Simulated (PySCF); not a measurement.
Compound: C6H2.
SMILES with atom numbers: `[CH:1]#[C:2][C:3]#[C:4][C:5]#[CH:6]` (hydrogens: H7 on C1; H8 on C6)

Method used: PySCF, PBE0/6-31G* geometry optimisation, gas phase.

(1) What internal coordinates does the optimisation give?

## Answers

(1) 
| bond | length (Å) | order |
| --- | --- | --- |
| C1≡C2, C5≡C6 | 1.214 | triple |
| C2–C3, C4–C5 | 1.359 | single |
| C3≡C4 | 1.222 | triple |
| C1–H7, C6–H8 | 1.067 | single |

Bonds in one row agree within 0.01 Å and their mean is given. Orders are formal, as drawn. A selection of angles:
| angle | degrees |
| --- | --- |
| C2–C1–H7 | 179.9 |
| C1–C2–C3 | 180.0 |
| C2–C3–C4 | 179.9 |

The 5 C–C bonds span 1.214 Å (C5≡C6, drawn triple) to 1.359 Å (C4–C5, drawn single), a spread of 0.145 Å.

Point group: D∞h (tolerance 0.08 Å). Stationary, but not proved a minimum.

The PBE0/6-31G* geometry optimisation behind this (8 atoms in its input) took 8.7 s (wall time) on one thread of Arm Neoverse N1, with a peak memory of 0.41 GiB. The host was shared with other jobs.
